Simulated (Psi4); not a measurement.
# BH2F (SMILES BF): HF/STO-3G

What is the vertical ionisation energy of BH2F at HF/STO-3G? 

Program for the calculation: Psi4 1.11.

2 further runs of the same task are left out: 2 set aside as unsound or not needed.

**1. The molecule**

BH2F has 4 atoms, charge 0, and is taken as a singlet. SMILES: `BF`. The shape is that of a PBE0-D4/def2-TZVP optimisation.

Bond lengths: B1–F2 1.317 Å, B1–H3 1.197 Å, B1–H4 1.198 Å. Angles: F2–B1–H3 117.8°, F2–B1–H4 117.8°, H3–B1–H4 124.4°.

**2. The energy at HF/STO-3G**

File input.json:

```json
{
  "schema_name": "qcschema_input",
  "schema_version": 1,
  "molecule": {
    "schema_name": "qcschema_molecule",
    "schema_version": 2,
    "symbols": ["B", "F", "H", "H"],
    "geometry": [-0.05158952, -0.0075589, -0.05820356, 2.00537736, -0.56068174, 1.22813301, -1.9133477, -1.22662123, 0.351867, 0.06462863, 1.68110036, -1.56015789],
    "molecular_charge": 0,
    "molecular_multiplicity": 1,
    "fix_symmetry": "c1"
  },
  "driver": "energy",
  "model": {
    "method": "hf",
    "basis": "STO-3G"
  },
  "keywords": {
    "puream": true,
    "e_convergence": 1e-09,
    "d_convergence": 1e-08,
    "scf_type": "pk"
  }
}
```

On the command line:

```sh
$ psi4 --qcschema input.json -n 1 --memory 1600MB
```

stdout, cut to the lines that bear on the results:

```text
[...]
  Running in c1 symmetry.
[...]
  Nuclear repulsion =   27.175758523276198
[...]
  Multiplicity = 1
[...]
  Nalpha       = 8
  Nbeta        = 8
[...]
    Number of basis functions: 12
[...]
   @RHF iter   1:  -123.55806756082798   -1.38743e+00   1.96558e-02 ADIIS/DIIS
[...]
   @RHF iter   9:  -123.60150994351876   -2.98428e-13   2.89333e-09 DIIS
[...]
    Orbital Energies [Eh]
    ---------------------
    Doubly Occupied:
       1A    -25.979325     2A     -7.456218     3A     -1.522357
       4A     -0.674319     5A     -0.590305     6A     -0.535227
       7A     -0.517634     8A     -0.401876
[...]
  @RHF Final Energy:  -123.60150994351876
   => Energetics <=
    Nuclear Repulsion Energy =             27.1757585232761976
    One-Electron Energy =                -226.2000126599288023
    Two-Electron Energy =                  75.4227441931338518
    Total Energy =                       -123.6015099435187636
[...]
 Multipole Moments:
 ------------------------------------------------------------------------------------
     Multipole            Electronic (a.u.)      Nuclear  (a.u.)        Total (a.u.)
 ------------------------------------------------------------------------------------
 L = 1.  Multiply by 2.5417464519 to convert [e a0] to [Debye]
 Dipole X            :          1.8126819           -1.8791707           -0.0664887
 Dipole Y            :         -0.4875995            0.5054210            0.0178215
 Dipole Z            :          1.1337942           -1.1752995           -0.0415053
 Magnitude           :                                                    0.0803807
[...]
```

The result, in JSON:

```text
{
 "driver": "energy",
 "model": {
  "method": "hf",
  "basis": "STO-3G"
 },
 "success": true,
 "return_result": -123.60150994351876,
 "properties": {
  "calcinfo_nbasis": 12,
  "calcinfo_nmo": 12,
  "calcinfo_nalpha": 8,
  "calcinfo_nbeta": 8,
  "calcinfo_natom": 4,
  "nuclear_repulsion_energy": 27.175758523276198,
  "return_energy": -123.60150994351876,
  "scf_one_electron_energy": -226.2000126599288,
  "scf_two_electron_energy": 75.42274419313385,
  "scf_dipole_moment": [-0.0664887392530582, 0.017821522548625346, -0.04150533379303445],
  "scf_total_energy": -123.60150994351876,
  "scf_iterations": 9
 }
}
```

Wall time 2.2 s (1 thread of Intel Xeon Platinum 8259CL at 2.50GHz (Skylake/Cascade Lake), shared host); peak memory 0.18 GiB.

**3. The doublet cation: energy and forces at UHF/STO-3G**

File bfh2.xyz:

```xyz
4
BFH2
B     -0.027300    -0.004000    -0.030800
F      1.061200    -0.296700     0.649900
H     -1.012500    -0.649100     0.186200
H      0.034200     0.889600    -0.825600
```

File run_ase.py:

```python
import numpy as np
from ase.calculators.psi4 import Psi4
from ase.io import read

atoms = read('bfh2.xyz')
calc = Psi4(atoms=atoms, method='scf', basis='STO-3G', memory='1600MB', num_threads=1, charge=1, multiplicity=2, label='psi4-calc', reference='uhf')
calc.psi4.set_options({'puream': True, 'e_convergence': 1e-09, 'd_convergence': 1e-08, 'scf_type': 'pk', 'maxiter': 200})
atoms.calc = calc

forces = atoms.get_forces()
print(f'energy: {atoms.get_potential_energy():.6f} eV')
print('forces / eV A^-1')
print(np.round(forces, 5))
```

On the command line:

```sh
$ python run_ase.py
```

psi4-calc.dat, cut to the lines that bear on the results:

```text
[...]
  Running in c1 symmetry.
[...]
  Nuclear repulsion =   27.175758468175218
[...]
  Multiplicity = 2
[...]
  Nalpha       = 8
  Nbeta        = 7
[...]
    Number of basis functions: 12
[...]
   @UHF iter   1:  -123.14895258529756   -9.78313e-01   2.28584e-02 ADIIS/DIIS
[...]
   @UHF iter  16:  -123.23724738112064   -1.12124e-11   6.75471e-09 DIIS
[...]
   @S^2 Observed:                7.612123705E-01
[...]
    Orbital Energies [Eh]
    ---------------------
    Alpha Occupied:
       1A    -26.741058     2A     -7.874296     3A     -2.145903
       4A     -1.220539     5A     -1.204664     6A     -1.120096
       7A     -0.932810     8A     -0.817824
    Alpha Virtual:
       9A     -0.100805    10A      0.225119    11A      0.332741
      12A      0.406928
    Beta Occupied:
       1A    -26.713480     2A     -7.879874     3A     -1.988482
[...]
  @UHF Final Energy:  -123.23724738112064
   => Energetics <=
    Nuclear Repulsion Energy =             27.1757584681752178
    One-Electron Energy =                -218.2226920518913289
    Two-Electron Energy =                  67.8096862025954721
    Total Energy =                       -123.2372473811206390
  UHF NO Occupations:
  HONO-2 :    6  A 1.9985390
  HONO-1 :    7  A 1.9966931
[...]
 Multipole Moments:
 ------------------------------------------------------------------------------------
     Multipole            Electronic (a.u.)      Nuclear  (a.u.)        Total (a.u.)
 ------------------------------------------------------------------------------------
 L = 1.  Multiply by 2.5417464519 to convert [e a0] to [Debye]
 Dipole X            :          1.4144773           -1.8791707           -0.4646933
 Dipole Y            :         -0.3804350            0.5054210            0.1249860
 Dipole Z            :          0.8846857           -1.1752995           -0.2906138
 Magnitude           :                                                    0.5621546
[...]
  -Total Gradient:
     Atom            X                  Y                   Z
    ------   -----------------  -----------------  -----------------
       1        0.062492947514    -0.016831969922     0.039109446996
       2       -0.049941006368     0.013431968241    -0.031234361573
       3       -0.007419090693     0.000012157967    -0.002825761987
       4       -0.005132850453     0.003387843713    -0.005049323436
[...]
```

The script printed:

```text
energy: -3353.456311 eV
forces / eV A^-1
[[-3.21352e+00  8.65530e-01 -2.01109e+00]
 [ 2.56807e+00 -6.90700e-01  1.60614e+00]
 [ 3.81500e-01 -6.30000e-04  1.45310e-01]
 [ 2.63940e-01 -1.74210e-01  2.59650e-01]]
```

It took 2.2 s on 1 thread of Intel Xeon Platinum 8259CL at 2.50GHz (Skylake/Cascade Lake), shared host; peak memory 0.19 GiB.

**4. Summary of results**

At HF/STO-3G:

| quantity | value |
| --- | --- |
| singlet BH2F: total energy | -123.60151 Eh |
| singlet BH2F: dipole moment | 0.20 D |
| singlet BH2F: HOMO energy | -10.94 eV |
| singlet BH2F: LUMO energy | 7.50 eV |
| singlet BH2F: HOMO–LUMO gap | 18.43 eV |
| doublet cation: total energy | -123.23725 Eh |
| doublet cation: HOMO energy (highest over α and β) | -22.25 eV |
| doublet cation: LUMO energy (lowest over α and β) | -8.15 eV |
| doublet cation: ⟨S²⟩ | 0.761 |
| doublet cation: largest force on an atom | 3.888 eV/Å |
| vertical ionisation energy (to the doublet cation) | 9.912 eV |

**Reading.** The vertical ionisation energy comes to 9.91 eV (956 kJ/mol). −ε(HOMO) before ionisation, 10.94 eV, is 1.02 eV above this ionisation energy. In a minimal basis such a difference can be off by several eV, whatever the method.
